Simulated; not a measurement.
Program: an electronic-structure code. Geometries: PBE0-D4/def2-TZVP. ΔE: electronic, gas phase. CBS: MP2 limit from def2 TZ/QZ plus the TZ coupled-cluster correction, frozen cores. DFT in def2-TZVPP. B3LYP here is the variant with VWN-RPA as its local correlation; programs differ in this. One conformer a species, not always the lowest.

Reaction (isomerisation): `CC1=NC1C` → `C=NC(=C)C`

```tsv
level	ΔE (kcal/mol)	difference from CCSD(T)/CBS
PBE-D4	-9.7	1.9
r2SCAN-D4	-10.4	1.2
PBE0-D4	-8.8	2.8
ωB97M-V	-10.4	1.2
PBE	-9.3	2.3
r2SCAN	-10.3	1.3
PBE0	-8.4	3.2
B3LYP	-13.1	-1.5
HF/def2-TZVPP	-14.3	-2.7
MP2/def2-TZVPP	-8.6	3.0
CCSD(T)/def2-TZVPP	-11.4	0.2
HF/def2-QZVPP	-14.3	-2.7
MP2/def2-QZVPP	-8.8	2.8
SCS-MP2/def2-QZVPP	-9.9	1.7
HF/CBS(def2)	-14.3	-2.7
MP2/CBS(def2)	-8.9	2.7
CCSD(T)/CBS	-11.6	0
```

Largest T1 diagnostic among the species: 0.012.

The D4 term adds −0.7 kcal/mol with B3LYP and −0.4 kcal/mol with PBE0; it sums over pairs of atoms, weighted by their polarisabilities, and B3LYP, whose exchange is more repulsive, gets the larger term. From PBE to PBE0 (25 % exact exchange), in def2-TZVPP and without D4, ΔE moves by +0.9 kcal/mol. In def2-TZVPP, CCSD(T) changes the Hartree–Fock value by +2.9 kcal/mol (the triples alone add −0.1 kcal/mol) and MP2 changes it by +5.7 kcal/mol.

CCSD(T)/CBS has its own doubt, a few kJ/mol and more with outer-core shells, so smaller differences from it don't rank the levels.

Wall-clock times of runs on species here (12 atoms): PBE-D4/def2-TZVPP single point (2 runs), 1.8 to 1.9 s each; r2SCAN-D4/def2-TZVPP single point (2 runs), 3 to 3.6 s each; PBE0-D4/def2-TZVP relaxation (2 runs), 16 to 20 s each; CCSD(T)/def2-TZVPP single point (2 runs), 1.7 to 2 min each. They ran on 4 threads of Arm Neoverse V2. The hosts were shared, and the program was a development build.
